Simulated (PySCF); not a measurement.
Order these species by their calculated properties.

Species are written as SMILES; each is one conformer at its optimised geometry, gas phase, non-relativistic unless stated; the electronic structure was computed with PySCF and density fitting.

The conformers computed, where there is a choice (atom-mapped SMILES and torsion angles):
- `[CH2:1]=[CH:2][SiH2:3][SiH2:4][S:5][SiH2:6][SiH3:7]`: C1–C2–Si3–Si4 -5°, C2–Si3–Si4–S5 -172°, Si3–Si4–S5–Si6 59°, Si4–S5–Si6–Si7 45°
- `[CH3:1][CH2:2][N:3]([CH3:4])[SiH:5]([PH2:6])[PH2:7]`: C1–C2–N3–C4 70°, C2–N3–Si5–P6 93°, H–P6–Si5–N3 78°, H–P6–Si5–N3 171°, H–P7–Si5–N3 96°, H–P7–Si5–N3 -172°
- `[CH3:1]/[C:2]([F:3])=[P:4]/[CH2:5][CH2:6][C:7]([F:8])([F:9])[F:10]`: C2–P4–C5–C6 -73°, P4–C5–C6–C7 -172°, C5–C6–C7–F8 62°
- `[CH3:1][CH2:2][CH2:3][O:4][C:5](=[O:6])[O:7][CH3:8]`: C1–C2–C3–O4 180°, C2–C3–O4–C5 180°, C3–O4–C5–O6 0°, O4–C5–O7–C8 180°
- `[CH2:1]=[CH:2][S:3][SiH2:4][SiH2:5][SiH2:6][SiH3:7]`: C1–C2–S3–Si4 -2°, C2–S3–Si4–Si5 -174°, S3–Si4–Si5–Si6 40°, Si4–Si5–Si6–Si7 143°
- `[CH2:1]=[CH:2][C:3]([SiH3:4])([SiH3:5])[CH2:6][CH2:7][F:8]`: C1–C2–C3–Si4 91°, C2–C3–C6–C7 66°, C3–C6–C7–F8 75°
- `[CH3:1][CH:2]([CH3:3])/[C:4]([F:5])=[P:6]/[C:7]([F:8])([F:9])[F:10]`: C1–C2–C4–F5 68°, C4–P6–C7–F8 62°
- `[CH3:1][S:2][Si@H:3]1[SiH2:4][Si@H:5]([CH3:6])[SiH2:7]1`: C1–S2–Si3–Si4 67°

The conformers of `COCCCC(=O)O` aren't listed.

Question: Rank by HOMO–LUMO gap, highest first (PBE0/pcSseg-1 at GFN2-xTB geometries).
A. `CCN(C)[SiH](P)P`
B. `C/C(F)=P/CCC(F)(F)F`
C. `C=C[SiH2][SiH2]S[SiH2][SiH3]`
D. `COCCCC(=O)O`

Answer: D (7.74 eV), A (6.43 eV), C (6.07 eV), B (5.61 eV).

Question: By how much do the two ends of that ranking differ?

Answer: By 2.13 eV, between `COCCCC(=O)O` and `C/C(F)=P/CCC(F)(F)F`.

Question: Rank by smallest rotational constant, highest first (GFN2-xTB).
A. `C=C[SiH2][SiH2]S[SiH2][SiH3]`
B. `C=CC([SiH3])([SiH3])CCF`
C. `CCCOC(=O)OC`
D. `C=CS[SiH2][SiH2][SiH2][SiH3]`

Answer: B (0.958 GHz), C (0.756 GHz), A (0.458 GHz), D (0.320 GHz).

Question: Rank by dipole moment, highest first (PBE0/pcSseg-1 at GFN2-xTB geometries).
A. `CC(C)/C(=P/C(F)(F)F)F`
B. `[SiH2]([SiH2]SC=C)[SiH2][SiH3]`
C. `CC(F)(F)F`
D. `C=CC([SiH3])([SiH3])CCF`
E. `CS[Si@H]1[SiH2][Si@H](C)[SiH2]1`
F. `CC(C)=S`

Answer: A (3.89 D), F (2.94 D), C (2.36 D), D (1.95 D), E (1.76 D), B (1.00 D).

Question: Rank by HOMO energy, highest first (PBE0/pcSseg-1 at GFN2-xTB geometries).
A. `C/C(F)=P/CCC(F)(F)F`
B. `CCCOC(=O)OC`
C. `CC(C)=S`
D. `C=C[SiH2][SiH2]S[SiH2][SiH3]`

Answer: C (-6.26 eV), D (-7.05 eV), A (-7.20 eV), B (-8.34 eV).

Timing: 11 timed runs behind this (PBE0/pcSseg-1 NMR shielding; inputs of 8 to 21 atoms) needed 4.9 s to 1.7 min of wall time each (median 44 s), on one thread of various Arm Neoverse and Intel Xeon processors (where recorded). Some hosts were shared with other jobs, which can slow a run.
